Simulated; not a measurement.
A run for the program: R-CCSD(T)/aug-cc-pV(D+d)Z on NH3 (SMILES N) with ghost functions, monomers drawn apart or pushed together. Files ending in .json are basis or fitting sets from the Basis Set Exchange.

Input:
```yaml
crystal:
  periodic: [false, false, false]
  atoms:
    - {symbol: N, position_ang: [0.36388911, -0.69691542, 3.82775001]}
    - {symbol: H, position_ang: [0.03243725, -1.63548068, 3.63385157]}
    - {symbol: H, position_ang: [1.32402595, -0.76756343, 4.14533524]}
    - {symbol: H, position_ang: [-0.18768094, -0.32845208, 4.59465830]}
basis:
  gaussian:
    orbitals: aug-cc-pV_D+d_Z.json
    ghost_atoms:
      - {symbol: O, position_ang: [-0.04742771, 1.04059696, 1.31714254]}
      - {symbol: Si, position_ang: [-0.63688943, 0.35662861, -0.03988783]}
      - {symbol: O, position_ang: [0.39431490, 0.50732271, -1.31815438]}
      - {symbol: H, position_ang: [0.11139915, 0.46930399, 2.10347644]}
      - {symbol: H, position_ang: [-1.86126226, 1.04050751, -0.49612203]}
      - {symbol: H, position_ang: [-0.91253385, -1.08148378, 0.23563361]}
      - {symbol: H, position_ang: [1.31175691, 0.25786759, -1.18255999]}
magnetization: {spin_polarized: false}
correlation: {method: ccsd_t, electrons: outside_noble_gas}
scf: {lower_state_search: off}
```

**Question.** What total energy does the run end on?

**Answer.** -56.4265 hartree (reference determinant -56.2058, T1 diagnostic 0.010).

**Question.** How many basis functions does it have, and what does it roughly cost on one machine?

**Answer.** 164 functions; about 13 core-seconds (a rough figure).
